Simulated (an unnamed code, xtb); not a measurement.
Species: C₂H₃, net charge 0, doublet state. SMILES: [CH]=C

Atoms: C1, C2, H3, H4, H5. Bonds: C1-C2, C1-H3, C1-H4, C2-H5.

Optimised bond lengths (Å) and angles (degrees) at several levels: GFN1-xTB with xtb; GFN2-xTB with xtb; HF/def2-TZVP with the unnamed code; SVWN5/def2-TZVP with the unnamed code; r2SCAN/def2-TZVP with the unnamed code; B3LYP-D3(BJ)/def2-TZVP with the unnamed code; PBE0/def2-TZVP with the unnamed code.

The HF and DFT runs are unrestricted. The HF solution is strongly spin-contaminated (⟨S²⟩ = 0.97), while the four functionals stay close to a pure doublet (⟨S²⟩ = 0.76 to 0.77). The long HF C1-C2 bond belongs to this contaminated solution; in closed-shell molecules HF usually gives short double bonds.

```tsv
coordinate	GFN1-xTB	GFN2-xTB	HF/def2-TZVP	SVWN5/def2-TZVP	r2SCAN/def2-TZVP	B3LYP-D3(BJ)/def2-TZVP	PBE0/def2-TZVP
C1-C2	1.293	1.288	1.318	1.297	1.303	1.301	1.302
C1-H3	1.095	1.094	1.079	1.106	1.093	1.092	1.093
C1-H4	1.085	1.082	1.076	1.100	1.088	1.087	1.088
C2-H5	1.073	1.065	1.070	1.090	1.080	1.079	1.080
C2-C1-H3	124.2	124.3	121.5	122.1	121.8	121.8	121.7
C2-C1-H4	122.7	122.2	121.5	122.6	122.1	122.3	122.1
H3-C1-H4	113.0	113.5	117.0	115.3	116.0	115.9	116.2
C1-C2-H5	137.0	139.2	135.1	139.8	138.5	138.6	138.4
```
